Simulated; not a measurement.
Input file:

```yaml
crystal:
  periodic: [false, false, false]
  atoms:
    - {symbol: Al, position_ang: [-0.010578, -0.085675, 1.220133]}
    - {symbol: N, position_ang: [-0.011411, 0.390874, -0.604141]}
    - {symbol: N, position_ang: [0.036553, -0.325489, -1.684533]}
    - {symbol: H, position_ang: [-0.066224, 1.384813, -0.857496]}
basis:
  gaussian: {orbitals: cc-pVDZ}
magnetization: {spin_polarized: true, initial_magnetization: 2}
hamiltonian: {xc: hf, pseudopotentials: {relativity: none}}
scf: {lower_state_search: light}
output: {orbitals: {seedname: orbitals}}
```

```sh
$ dft run in.yaml --threads 1 --pin off --events-out ev --progress --plain --max-ram 2393MiB
```

Task: Roughly how long does this take on 1 thread of Intel Xeon, shared host, and how much host memory?

Result: 6.5 s wall and 0.1 GiB.

```
498 factors; integrals over basis functions are off by at most 1.4e-3 eV
mean field evaluation 1: about -9557.6056 eV, gradient 1.7e1 eV
mean field evaluation 2: about -9557.7091 eV, gradient 1.7e1 eV
mean field evaluation 4: about -9560.4561 eV, gradient 3.3e0 eV
mean field evaluation 8: about -9560.6833 eV, gradient 3.8e-1 eV
mean field evaluation 16: about -9560.6879 eV, gradient 1.7e-5 eV
mean field evaluation 32: about -9560.6814 eV, gradient 9.1e-2 eV
mean field evaluation 64: about -9560.6784 eV, gradient 1.6e-1 eV
mean field evaluation 96: about -9550.8899 eV, gradient 8.0e0 eV
mean field evaluation 128: about -9560.6871 eV, gradient 9.3e-2 eV
mean field evaluation 160: about -9560.6879 eV, gradient 4.2e-5 eV
mean field evaluation 192: about -9558.0175 eV, gradient 1.1e0 eV
mean field -9560.68787854 eV, -351.3487990695 hartree, gradient 9.5e-6 eV, S^2 2.035889; 4 other end points of the search recorded, 0 dependent functions left out
reference -9560.68787854 eV, -351.3487990695 hartree; 15, 13 occupied and 36, 38 virtual orbitals, 498 factors
Total energy: -9560.68787854 eV, -351.3487990695 hartree
```
